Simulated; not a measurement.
Calculated with an electronic-structure code (gas phase, PBE0-D4/def2-TZVP geometries, no zero-point term in ΔE). CBS: MP2 limit from def2 TZ/QZ plus the TZ coupled-cluster correction, frozen cores. This one scheme is used for every species. Functionals use def2-TZVPP. HSE06 is defined as in plane-wave codes. One conformer a species, not always the lowest.

`NCCCF` + H–F → `NCF` + `CCF`  (substitution at a C–C bond)

`NCCCF`:

Cartesian coordinates in Å:
```
N -0.428 1.355 1.489
C 0.272 0.283 0.802
C -0.339 0.047 -0.567
C 0.395 -1.021 -1.337
F -0.210 -1.230 -2.564
H -1.392 1.095 1.658
H -0.010 1.536 2.392
H 0.285 -0.668 1.361
H 1.318 0.587 0.684
H -1.386 -0.256 -0.459
H -0.329 0.982 -1.133
H 0.391 -1.977 -0.801
H 1.434 -0.732 -1.526
```

H–F:

```xyz
2

F    -0.309    0.328   -0.091
H     0.309   -0.328    0.091
```

`NCF`:

```xyz
7

N     0.087   -0.858   -0.232
C     0.071    0.417    0.351
F    -0.534    1.399   -0.453
H    -0.840   -1.226   -0.396
H     0.623   -0.891   -1.088
H    -0.496    0.398    1.284
H     1.090    0.761    0.534
```

`CCF`:

Z-matrix (Å, degrees):
```
C
C 1 1.504
H 1 1.092 2 110.8
H 1 1.093 2 109.9 3 119.7
H 1 1.091 2 110.8 3 -120.6
F 2 1.386 1 110.1 3 60.3
H 2 1.094 1 111.6 3 179.4
H 2 1.094 1 111.6 3 -58.8
```

```tsv
level	ΔE (kJ/mol)
HSE06-D4	-2.7
r2SCAN0	-6.6
HSE06	-7.0
MP2/def2-SVP	-1.5
```

Question: What does CCSD(T)/CBS give? (Estimate.)

Answer: Computed: +9.0 kJ/mol. The listed levels differ from it by -11.7, -15.6, -16.0, -10.5 kJ/mol.

Largest T1 diagnostic among the species: 0.011.

Leaving LDA and LC-ωPBE aside and taking each functional with its dispersion term where it has one, the values, not all of them listed here, spread over 18.1 kJ/mol, from BLYP-D4 to PBE-QIDH. LDA lies +8.2 kJ/mol from PBE without D4. At CCSD(T), def2-SVP lies −16.1 kJ/mol from the extrapolated value and def2-TZVPP −4.2 kJ/mol. From r2SCAN to r2SCAN0 (25 % exact exchange), in def2-TZVPP and without D4, ΔE moves by +5.7 kJ/mol.

CCSD(T)/CBS has its own doubt, a few kJ/mol and more with outer-core shells, so smaller differences from it don't rank the levels.

Wall times of runs on species here (2 to 13 atoms): CCSD(T)/def2-SVP single point (4 runs), 0.15 to 3.3 s each on 2 to 4 threads; BLYP-D4/def2-TZVPP single point (4 runs), 0.15 to 1.3 s each on 2 to 4 threads; PBE0-D4/def2-TZVPP single point (4 runs), 0.15 to 1.6 s each on 2 to 4 threads; HSE06-D4/def2-TZVPP single point, 1.7 s on 2 threads; CCSD(T)/def2-TZVPP single point (4 runs), 0.25 to 91 s each on 2 to 4 threads; PBE0-D4/def2-TZVP vibrational analysis (4 runs), 1.2 to 90 s each on 2 to 4 threads. They ran on Arm Neoverse V2 or Intel Xeon Platinum 8581C (where recorded). Some hosts were shared, and the program was a development build.
